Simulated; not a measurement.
in.yaml

```yaml
crystal:
  periodic: [false, false, false]
  atoms:
    - {symbol: P, position_ang: [0.000000, -0.410687, 1.582284]}
    - {symbol: Ge, position_ang: [-0.000002, -0.284038, -0.577259]}
    - {symbol: P, position_ang: [0.000001, -0.321401, -2.641729]}
    - {symbol: H, position_ang: [0.000002, 1.016125, 1.636704]}
basis:
  gaussian: {orbitals: cc-pVDZ}
magnetization: {spin_polarized: false, initial_magnetization: 3}
correlation: {method: ccsdt_q, electrons: outside_noble_gas}
```

```sh
$ dft run in.yaml --threads 1 --pin off --events-out ev --progress --plain --max-ram 2393MiB
```

Log:

```
1329 factors; integrals over basis functions are off by at most 1.9e-7 eV
mean field evaluation 1: about -75027.6942 eV, gradient 1.0e1 eV
mean field evaluation 2: about -75027.7237 eV, gradient 1.0e1 eV
mean field evaluation 4: about -75028.6574 eV, gradient 3.2e0 eV
mean field evaluation 8: about -75028.7772 eV, gradient 8.4e-1 eV
mean field evaluation 16: about -75028.9567 eV, gradient 3.0e-1 eV
mean field evaluation 32: about -75028.7297 eV, gradient 7.4e-1 eV
mean field evaluation 64: about -75028.9031 eV, gradient 3.3e-1 eV
mean field evaluation 96: about -75025.2539 eV, gradient 1.4e1 eV
mean field evaluation 128: about -75028.1816 eV, gradient 4.6e-1 eV
mean field evaluation 160: about -75027.7388 eV, gradient 6.9e0 eV
...
mean field evaluation 1312: about -75026.7033 eV, gradient 5.4e-1 eV
mean field evaluation 1344: about -75025.0792 eV, gradient 1.1e0 eV
mean field evaluation 1376: about -75025.4661 eV, gradient 1.8e1 eV
mean field evaluation 1408: about -75028.1454 eV, gradient 7.5e-2 eV
mean field evaluation 1440: about -75028.7343 eV, gradient 1.4e-2 eV
mean field -75028.95983711 eV, -2757.2634175583 hartree, gradient 2.5e-6 eV, S^2 3.750000; 30 other end points of the search recorded, 0 dependent functions left out
mean field evaluation 1472: about -75028.8515 eV, gradient 4.6e0 eV
mean field evaluation 1504: about -75026.5862 eV, gradient 5.4e0 eV
mean field evaluation 1536: about -75028.4236 eV, gradient 6.1e0 eV
mean field evaluation 1568: about -75026.4581 eV, gradient 1.0e1 eV
determinant -75028.95983711 eV, -2757.2634175583 hartree, with singles and doubles -75037.60818213 eV, -2757.5812383757 hartree
determinant -75028.90545496 eV, -2757.2614190512 hartree, with singles and doubles -75037.58697936 eV, -2757.5804591882 hartree
determinant -75028.73435313 eV, -2757.2551311750 hartree, with singles and doubles -75037.63665097 eV, -2757.5822845864 hartree
determinant -75028.43395136 eV, -2757.2440916134 hartree, with singles and doubles -75036.88422714 eV, -2757.5546335206 hartree
determinant -75028.30376713 eV, -2757.2393074311 hartree, with singles and doubles -75036.70187999 eV, -2757.5479323862 hartree
determinant -75028.14567079 eV, -2757.2334974980 hartree, with singles and doubles -75036.66564295 eV, -2757.5466006996 hartree
determinant -75027.45259766 eV, -2757.2080275302 hartree, with singles and doubles -75036.40866748 eV, -2757.5371570252 hartree
determinant -75027.30917628 eV, -2757.2027568914 hartree, with singles and doubles -75036.07752863 eV, -2757.5249878969 hartree
determinant -75027.15604964 eV, -2757.1971295915 hartree, with singles and doubles -75036.43802478 eV, -2757.5382358863 hartree
determinant -75026.78771701 eV, -2757.1835936170 hartree, with singles and doubles -75035.42812827 eV, -2757.5011228740 hartree
determinant -75026.65380979 eV, -2757.1786726175 hartree, with singles and doubles -75035.47424062 eV, -2757.5028174715 hartree
determinant -75026.53927296 eV, -2757.1744634663 hartree, with singles and doubles -75035.53093394 eV, -2757.5049009127 hartree
determinant -75026.47059619 eV, -2757.1719396415 hartree, with singles and doubles -75035.54303668 eV, -2757.5053456802 hartree
determinant -75026.09824297 eV, -2757.1582559131 hartree, with singles and doubles -75035.07411787 eV, -2757.4881132317 hartree
determinant -75028.95983711 eV, -2757.2634175583 hartree, with singles and doubles -75037.63432255 eV, -2757.5821990183 hartree
determinant -75028.90545496 eV, -2757.2614190512 hartree, with singles and doubles -75037.62276394 eV, -2757.5817742473 hartree
determinant -75028.73435313 eV, -2757.2551311750 hartree, with singles and doubles -75037.64158675 eV, -2757.5824659728 hartree
mean field evaluation 1600: about -75028.6955 eV, gradient 1.7e-1 eV
24 core orbitals not correlated: weight in the atoms' cores, before any rotation towards them, 0.998 or more for the frozen orbitals, at most 0.001 for the correlated occupied ones
reference -75028.73435313 eV, -2757.2551311750 hartree; 9, 6 occupied and 35, 38 virtual orbitals, 1329 factors
second order -7.64919345 eV of doubles, -0.24999855 eV of singles
Error: under a level shift the run must finish in double precision, so it needs 2.62 GiB of memory by its plan, which may be too low or too high, and 2.33 GiB are given
refused for memory
```

The run gave no result to rely on (out of memory).

Ran on 1 thread of Intel Xeon, shared host: 6.3 min wall, 1.5 GiB peak host memory.
